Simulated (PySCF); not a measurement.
C₃H₆O, SMILES CC(C)=O.

Geometry: PBE0-D3(BJ)/def2-SVP.

Two levels are set side by side: TDDFT-PBE/def2-SVPD (PySCF) and TDDFT-CAM-B3LYP/def2-SVPD (PySCF). Vertical, same geometry. The lowest singlet is HOMO→LUMO 100 % with PBE and HOMO→LUMO 97 % with the other functional; states are paired by order. Differences are taken from unrounded values.

| quantity | TDDFT-CAM-B3LYP | TDDFT-PBE | TDDFT-PBE minus TDDFT-CAM-B3LYP |
|---|---|---|---|
| lowest singlet excitation (eV) | 4.50 | 4.27 | -0.23 |
| lowest triplet excitation (TDA) (eV) | 3.92 | 3.68 | -0.24 |

A lower first singlet is the usual sign of a functional without exact exchange. Differences between two approximate levels are no errors against the true value.

Rough cost on one machine, each run with all the roots and properties that it gave: TDDFT-CAM-B3LYP against TDDFT-PBE about 6 times.
